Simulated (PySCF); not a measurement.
# [CF3]− (SMILES F[C-](F)F) at r2SCAN/STO-3G

What is the vertical ionisation energy of [CF3]− at r2SCAN/STO-3G? 

Program for the calculation: PySCF 2.14.0.

## 1. The molecule

[CF3]− has 4 atoms, charge -1, and is taken as a singlet. As SMILES, `F[C-](F)F`. The shape is that of a PBE0-D4/def2-TZVPD optimisation.

Bond lengths: F1–C2 1.420 Å, C2–F3 1.420 Å, C2–F4 1.420 Å. Angles: F1–C2–F3 100.0°, F1–C2–F4 100.0°, F3–C2–F4 100.0°.

## 2. A single-point energy at r2SCAN/STO-3G

Input file calc.py:

```python
from pyscf import gto, dft

molecule = gto.Mole()
molecule.atom = [
    ('F', (-1.222100, 0.038800, 0.331900)),
    ('C', (-0.066700, -0.100500, -0.481500)),
    ('F', (0.670200, -1.034400, 0.293700)),
    ('F', (0.618700, 1.096100, -0.144200)),
]
molecule.max_memory = 1860
molecule.spin = 0
molecule.basis = 'sto-3g'
molecule.charge = -1
molecule.verbose = 3
molecule.build()

calc0 = dft.RKS(molecule, xc='r2scan')
calc0.conv_tol = 1e-10
calc0.grids.level = 5
calc0.kernel()
if not calc0.converged:
    calc0 = calc0.newton().run(calc0.mo_coeff, calc0.mo_occ)

e_final = calc0.e_tot
print('Final energy', e_final)
```

On the command line:

```sh
$ OMP_NUM_THREADS=1 python calc.py
```

Log:

```text
converged SCF energy = -332.516001135665
Final energy -332.5160011356651
```

It took 3.9 s on 1 thread of Arm Neoverse V2, shared host; peak memory 0.2 GiB.

## 3. Doublet neutral CF3, same level

Input file job.py:

```python
from pyscf import gto, dft

mol = gto.M(
    atom='''
F     -1.222100     0.038800     0.331900
C     -0.066700    -0.100500    -0.481500
F      0.670200    -1.034400     0.293700
F      0.618700     1.096100    -0.144200
''',
    charge=0,
    basis='sto-3g',
    max_memory=1860,
    spin=1,
    verbose=4,
)

calc0 = dft.UKS(mol)
calc0.xc = 'r2scan'
calc0.conv_tol = 1e-10
calc0.grids.level = 5
calc0.kernel()
if not calc0.converged:
    calc0 = calc0.newton().run(calc0.mo_coeff, calc0.mo_occ)

energy = calc0.e_tot
print('Final energy', energy)
```

On the command line:

```sh
$ OMP_NUM_THREADS=1 python job.py
```

Log:

```text
PySCF version 2.14.0

[INPUT] num. atoms = 4
[INPUT] num. electrons = 33
[INPUT] charge = 0
[INPUT] spin (= nelec alpha-beta = 2S) = 1
[INPUT] symmetry False subgroup None
[INPUT] Mole.unit = angstrom
[INPUT] Symbol           X                Y                Z      unit          X                Y                Z       unit  Magmom
[INPUT]  1 F     -1.222100000000   0.038800000000   0.331900000000 AA   -2.309434296831   0.073321373633   0.627200100743 Bohr   0.0
[INPUT]  2 C     -0.066700000000  -0.100500000000  -0.481500000000 AA   -0.126044732508  -0.189917475519  -0.909903128978 Bohr   0.0
[INPUT]  3 F      0.670200000000  -1.034400000000   0.293700000000 AA    1.266494448684  -1.954732703250   0.555012562785 Bohr   0.0
[INPUT]  4 F      0.618700000000   1.096100000000  -0.144200000000 AA    1.169173553268   2.071328805136  -0.272498507162 Bohr   0.0

nuclear repulsion = 119.483227654824
number of shells = 12
number of NR pGTOs = 60
number of NR cGTOs = 20
basis = sto-3g
ecp = {}

[... 37 lines left out ...]
WARN: HOMO -0.218185410164955 >= LUMO -0.218185410164958
[... 46 lines left out ...]
converged SCF energy = -332.658807496499  <S^2> = 0.75218911  2S+1 = 2.0021879
Final energy -332.6588074964994
```

Wall time 7.5 s (1 thread of Arm Neoverse V2, shared host); peak memory 0.22 GiB.

## 4. Results

Level: r2SCAN/STO-3G.

| quantity | value |
| --- | --- |
| singlet [CF3]−: total energy | -332.51600 Eh |
| singlet [CF3]−: HOMO energy | 9.37 eV |
| singlet [CF3]−: LUMO energy | 18.62 eV |
| singlet [CF3]−: HOMO–LUMO gap (to an unbound level, set by the basis) | 9.25 eV |
| doublet neutral CF3: total energy | -332.65881 Eh |
| doublet neutral CF3: dipole moment | 0.09 D |
| doublet neutral CF3: HOMO energy (highest over α and β) | -3.40 eV |
| doublet neutral CF3: LUMO energy (lowest over α and β) | -1.40 eV |
| doublet neutral CF3: ⟨S²⟩ | 0.752 |
| vertical ionisation energy (to the doublet neutral) | -3.886 eV |

**Reading.** The species is unbound against losing an electron at this level, by 3.89 eV (−90 kcal/mol); missing correlation or diffuse functions can give that sign where the real anion is bound. In a minimal basis such a difference can be off by several eV, whatever the method. 
